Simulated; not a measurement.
Results of LDA (PAW) for fcc Ni.

Run with plane-wave cutoff 520 eV, 20×20×20 k mesh, Fermi–Dirac smearing 0.1 eV, perturbation theory, spin-polarised with parallel moments, scalar-relativistic PAW data made under PBE.

The cell has the measured lattice parameters. Conventional cell: a = 3.5241 Å, b = 3.5241 Å, c = 3.5241 Å, α = 90.00°, β = 90.00°, γ = 90.00°.

Ni has the cubic space group Fm-3m (No. 225), the fcc (Cu type) structure, Pearson symbol cF4. Cell: a = 3.524 Å, b = 3.524 Å, c = 3.524 Å, α = 90.00°, β = 90.00°, γ = 90.00°. Ni on 4a is coordinated by 12 Ni at 2.492 Å (cuboctahedral). (Neighbours: up to the widest gap in distance over summed covalent radii, below 1.35, at either atom.)
(The calculation used a cell of 1 atom; values per cell refer to that cell.)

Harmonic phonon frequencies (cm⁻¹; i marks an imaginary mode):

```json
[
 {"q point": "X", "frequencies": "193 193 252"},
 {"q point": "L", "frequencies": "137 137 262"},
 {"q point": "W", "frequencies": "[?]"}
]
```

Problem. Some entries are withheld; supply them.

Solution. 
- W, frequencies: 191 222 222

No imaginary mode appears at these points.

Note: the cell isn't this level's own, so it is under some stress, which shifts stiffness and frequencies.
